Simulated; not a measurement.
**C2H2FNO: geometry optimisation**

Computed with an electronic-structure code. Level: RKS B3LYP-D4/def2-SVP.

**1. The system as given**

7 atoms, charge 0, spin multiplicity 1.

Atoms are counted from 1 here; the program's logs count them from 0.

Bond lengths: F1–C2 1.306 Å, C2–N3 1.289 Å, C2–O5 1.352 Å, N3–C4 1.471 Å, C4–O5 1.496 Å, C4–H6 1.108 Å, C4–H7 1.108 Å. Angles: F1–C2–N3 132.4°, F1–C2–O5 120.4°, N3–C2–O5 107.2°, C2–N3–C4 82.1°, N3–C4–O5 91.5°, N3–C4–H6 115.2°, N3–C4–H7 115.2°, O5–C4–H6 110.0°, O5–C4–H7 110.0°, H6–C4–H7 112.8°, C2–O5–C4 79.1°.

As a file:

```
atom    x (Å)    y (Å)    z (Å)
  F1  -1.0603  -1.9871   0.4466
  C2  -0.5191  -0.8344   0.1557
  N3  -0.9808   0.2205  -0.4225
  C4   0.3851   0.7074  -0.1746
  O5   0.7709  -0.5843   0.4747
  H6   0.4658   1.5367   0.5558
  H7   0.9996   0.8732  -1.0815
```

**2. Relaxation**

Input file input.yaml:

```yaml
crystal:
  periodic: [false, false, false]
  atoms:
    - { symbol: F, position_ang: [-1.060275, -1.987067, 0.446598] }
    - { symbol: C, position_ang: [-0.519072, -0.834411, 0.155663] }
    - { symbol: "N", position_ang: [-0.980782, 0.22055, -0.422506] }
    - { symbol: C, position_ang: [0.385094, 0.707369, -0.174557] }
    - { symbol: O, position_ang: [0.770929, -0.584291, 0.474713] }
    - { symbol: H, position_ang: [0.465807, 1.536669, 0.555788] }
    - { symbol: H, position_ang: [0.999598, 0.873181, -1.081499] }
basis:
  gaussian: { orbitals: def2-SVP }
hamiltonian:
  xc: { name: B3LYP }
  dispersion: d4
output:
  forces: true
relax:
  f_tol: 0.003
  max_steps: 120
```

Launch:

```
$ dft run input.yaml --threads 1 --pin off --max-ram 2560MiB --backend cpu --events-out ev --progress --plain --runs-dir out
```

Q: Estimate wall time and peak memory on 1 thread of Arm Neoverse V2, shared host.

About 19 s, with a peak of 0.15 GiB.
